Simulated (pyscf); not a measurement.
ethane (H₃C–CH₃) + ammonia (NH₃) → H₃C–CH₂–NH₂ + hydrogen (H₂), a four-centre exchange (singlet surface; C–H, H–N broken, C–N, H–H formed). Single points on ωB97X-D3(BJ)/def2-SVP structures (PySCF, gas phase). Energies in kcal/mol from the separated reactants.

Small-basis levels: PySCF, no dispersion term, spherical d functions. AM1 to PM7: differences of heats of formation from MOPAC, which are fitted to 298 K values and so differ in kind from electronic energies by zero-point and thermal terms. Cost: rough CPU time at the saddle relative to B3LYP/6-31G*, from one job on a shared machine.

```tsv
level	barrier	reaction energy	cost
HF/3-21G	134.9	+24.0	0.05
HF/6-31G*	141.9	+24.2	0.08
MP2/6-31G*	[?]	+18.6	0.10
SVWN5/6-31G*	97.0	+16.3	1.0
BP86/6-31G*	107.0	+18.9	1
B3LYP/3-21G	107.1	+18.2	0.9
B3LYP/LANL2DZ	116.2	+23.1	1.0
B3LYP/6-31G*	115.9	+20.2	1
M06-2X/6-31G*	119.3	+18.7	3
B3LYP/6-311+G**	116.0	+23.9	2
PBE/def2-SVP	104.1	+19.2	2
PM7	[?]	-21.3	–
ωB97M-D3(BJ)/def2-TZVP	[?]	+22.3	–
```

Q: Some entries are withheld; supply them.

A: 
- MP2/6-31G*, barrier: 128.5
- PM7, barrier: 121.8
- ωB97M-D3(BJ)/def2-TZVP, barrier: 116.9

Against the last row the barrier runs from -19.9 (SVWN5/6-31G*) to +25.1 kcal/mol (HF/6-31G*). ωB97M-D3(BJ)/def2-TZVP has limits of its own. From the product side, CH₃• + •H₂C–NH₂ + H₂ lies, by one bond made or cut, 6.2 kcal/mol under this saddle at ωB97M-D3(BJ)/def2-TZVP. The same reactants have a lower exit, to CH₃• + CH₃• + NH₃ (no saddle counted: cutting one bond costs +98.1 kcal/mol at ωB97M-D3(BJ)/def2-TZVP, against +116.9 kcal/mol here). One saddle was located; it need not be the lowest between these sides.
